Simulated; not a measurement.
The input, for the program:

```yaml
crystal:
  periodic: [false, false, false]
  atoms:
    - {symbol: Si, position_ang: [0.000000, 0.000000, 0.174230]}
    - {symbol: B, position_ang: [0.000000, 0.000000, -1.864326]}
    - {symbol: H, position_ang: [0.000000, 0.000000, 1.690095]}
basis:
  gaussian: {orbitals: "6-31G*"}
total_charge: 1
magnetization: {spin_polarized: false, initial_magnetization: 1}
correlation: {active_space: {ras: {orbitals: [9, 1, 26], electrons: 20, max_holes: 2, max_particles: 2}, fixed_orbitals: true}}
```

```sh
$ dft run in.yaml --threads 1 --pin off --events-out ev --progress --plain --max-ram 2393MiB
```

**Question.** One thing in this input was set wrong on purpose, beside settings that are merely unusual. What is the gravest fault, and what does the program do?

**Answer.** Electron count of the space is wrong. How the run ends: stopped by an error.
```
338 factors; integrals over basis functions are off by at most 8.4e-4 eV
mean field evaluation 1: about -8534.8536 eV, gradient 6.6e0 eV
mean field evaluation 2: about -8534.8685 eV, gradient 6.6e0 eV
mean field evaluation 4: about -8535.2738 eV, gradient 1.1e0 eV
mean field evaluation 8: about -8535.3056 eV, gradient 2.0e-1 eV
mean field evaluation 16: about -8532.6013 eV, gradient 1.3e1 eV
mean field evaluation 32: about -8531.8015 eV, gradient 1.1e-5 eV
mean field evaluation 64: about -8532.0216 eV, gradient 1.5e0 eV
mean field evaluation 96: about -8535.3076 eV, gradient 1.8e-1 eV
mean field -8535.30654059 eV, -313.6667299281 hartree, gradient 8.5e-6 eV, S^2 0.750000; 7 other end points of the search recorded, 0 dependent functions left out
reference -8535.30654059 eV, -313.6667299281 hartree; 10, 9 occupied and 26, 27 virtual orbitals, 338 factors
Error: 20 electrons in 36 orbitals form no window around the highest filled level of the reference
```

Timing: the run behind this (3 atoms in its input) lasted 0.36 s of wall time on one thread of Arm Neoverse V2. The host was shared with other jobs. The program was a development build.
